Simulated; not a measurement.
The pair A = C2H4 (SMILES C=C) (first 6 atoms), B = C2H2 (SMILES C#C); geometry from B3LYP-D3(BJ)/def2-TZVP.
(charge 0, multiplicity 1):
```xyz
10

C     -0.3878    -0.5642    -0.4190
C      0.3435     0.5412    -0.4330
H      0.0664    -1.5477    -0.4226
H     -1.4705    -0.5308    -0.4056
H     -0.1107     1.5247    -0.4318
H      1.4262     0.5077    -0.4487
C      0.0256     0.0126     3.3421
C      0.0409     0.0209     4.5395
H      0.0131     0.0039     2.2768
H      0.0535     0.0296     5.6019
```

Correlated levels freeze the cores. MP2 and its Hartree–Fock in aug-cc-pVTZ are density fitted.

Programs: an electronic-structure code with Gaussian orbitals. Each number belongs to the level named beside it.

The counterpoise-corrected interaction energy is E(AB) − E(A in the pair's basis) − E(B in the pair's basis). Total energies (hartree):

```csv
level,AB,A in the pair's basis,B in the pair's basis
HF/aug-cc-pVDZ,-154.8733914,-78.0440309,-76.8289267
MP2/aug-cc-pVDZ,-155.4226973,-78.3292704,-77.0913058
HF/aug-cc-pVTZ,-154.9160231,-78.0649244,-76.8506293
MP2/aug-cc-pVTZ,-155.5710560,-78.4047252,-77.1638676
CCSD(T)/aug-cc-pVDZ,-155.4911064,-78.3695587,-77.1196976
```

Task: Work out the counterpoise-corrected interaction energy at the basis-set limit: extrapolate the MP2 correlation part as X⁻³, take Hartree–Fock from the larger set, and add the CCSD(T) − MP2 difference of aug-cc-pVDZ.

Result: 
1. Differences (1 hartree = 627.509 kcal/mol): HF/aug-cc-pVDZ -0.272; MP2/aug-cc-pVDZ -1.331; HF/aug-cc-pVTZ -0.295; MP2/aug-cc-pVTZ -1.546; CCSD(T)/aug-cc-pVDZ -1.161.
2. Correlation parts, MP2 less HF: -1.059 in aug-cc-pVDZ (X = 2), -1.251 in aug-cc-pVTZ (X = 3).
3. Limit (3³·(-1.251) − 2³·(-1.059))/(3³ − 2³) = -1.332; with HF/aug-cc-pVTZ it gives -1.627.
4. CCSD(T) less MP2 in aug-cc-pVDZ: 0.170.
Result: -1.46 kcal/mol, against -1.33 at MP2/aug-cc-pVDZ. It is an estimate of this method's limit, not of the exact value.
